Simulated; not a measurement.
Trial structure: [C2H3]+, multiplicity 1; pre-relaxed with r2SCANh/def2-TZVP. The geometry shown is the pre-relaxed one.

```xyz
5

C      0.7533    -0.1160     0.0275
C     -0.4804     0.0749    -0.0175
H      1.8204    -0.2818     0.0663
H     -0.9067     1.0885     0.0174
H     -1.1866    -0.7654    -0.0938
```
Charge +1, spin multiplicity 1.

### Question
Where does a relaxation with frozen-core MP2/def2-TZVP, restricted as run take it?

### Answer
After 4 energy evaluations the energy has fallen by 0.22 kJ/mol and the intended bonds are there. The end point (C2v): first-order saddle, 133i cm⁻¹. The lowest imaginary mode moves mainly H5, H4, H3. The symmetry of the start probably held the run here.
Pushed off the saddle, the structure relaxes by a further 34.19 kJ/mol and now it rearranges. Newly counted as bonds: C1–H5 (2.05 → 1.28 Å). The end point (C2v): minimum.

Final geometry:
```xyz
5

C      0.6375    -0.1628     0.0219
C     -0.4305     0.4446     0.0076
H      1.5716    -0.7034     0.0338
H     -1.3726     0.9710    -0.0057
H     -0.4488    -0.8324    -0.0747
```

No other multiplicity that converged ends lower. Bonds are judged by distance (1.2 times the sum of covalent radii, 1.32 for bridging hydrogen, 1.5 where pieces are held stiffly; atoms across a flat four-ring of two O, N, S or halogen bridges, and doubly bridged s-block atoms, are not joined).
